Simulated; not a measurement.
## K2Au: from a trial structure to a relaxed crystal

Theory: DFT PBE, scalar-relativistic, plane waves, PAW. Cutoff 420 eV, Γ-centred k mesh, Gaussian smearing, no spin polarisation in the final step.

A relaxed cell is given with its space group left out.

```
CELL_PARAMETERS angstrom
-2.05756 2.05756 7.89999
2.05756 -2.05756 7.89999
2.05756 2.05756 -7.89999
ATOMIC_POSITIONS crystal
K 0.61981 0.61981 0.00000
K 0.38019 0.38019 0.00000
Au 0.00000 0.00000 0.00000
```

Formation energies are uncorrected and refer to the elements' standard structures at the same level.

(1) What space group does it have?

(2) How far does it lie from the elements in energy?

(3) Is it a metal?

Answers

(1) I4/mmm (No. 139). Conventional cell: a = 4.115 Å, c = 15.800 Å. K is coordinated by 4 Au at 3.47 Å, 1 K at 3.79 Å and 4 K at 4.12 Å; around Au lie 8 K at 3.47 Å and 4 Au at 4.12 Å.

(2) -0.21 eV/atom.

(3) Yes, bands cross the Fermi level on the 16×16×16 mesh.

The final run used a 16×16×16 mesh on its 3-atom cell and 0.10 eV smearing. For metals, differences of a few meV/atom aren't resolved. Spin–orbit coupling is left out. The cell came from a trial start, so K2Au may not exist in this structure.

Cost: 3 runs of about 6.5 core-minutes in all, on Arm Neoverse V2 (shared hosts).